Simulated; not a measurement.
Mulliken charges of C₃H₅NO (`CC(O)C#N`) from r2SCAN/def2-TZVPP (PBE0-D4/def2-TZVP geometry).

```csv
atom,x (Å),y (Å),z (Å),charge (e)
C1,-0.818,-0.836,0.212,-0.126
C2,0.288,0.199,0.239,0.324
O3,1.496,-0.447,-0.086,-0.340
C4,0.007,1.298,-0.700,-0.250
N5,-0.189,2.168,-1.426,-0.049
H6,-1.775,-0.382,0.470,0.055
H7,-0.890,-1.280,-0.782,0.065
H8,-0.585,-1.619,0.934,0.061
H9,0.341,0.649,1.240,0.055
H10,2.208,0.199,-0.097,0.204
```

**Question.** By hand: the dipole of these point charges (1 e Å = 4.8032 D).

**Answer.** Σ q r = (-0.027, -0.236, 0.405) e Å, of length 0.470 e Å = 2.26 D.

**Question.** How does the dipole of the full density compare? (Best estimate.)

**Answer.** The program gave: (0.106, -0.336, 0.546) e Å, 3.12 D; the point charges give 0.72 times that, at 13° from its direction.

Point charges leave out the atoms' own dipoles, such as those of lone pairs, and Mulliken's split depends on the basis, so the two needn't agree.

Wall times of runs on this molecule (10 atoms): PBE0-D4/def2-TZVPP single point, 3.4 s; PBE0-D4/def2-TZVP relaxation, 33 s; PBE0-D4/def2-TZVP vibrational analysis, 3 min. They ran on 2 threads of Arm Neoverse V1. The hosts were shared, and the program was a development build.
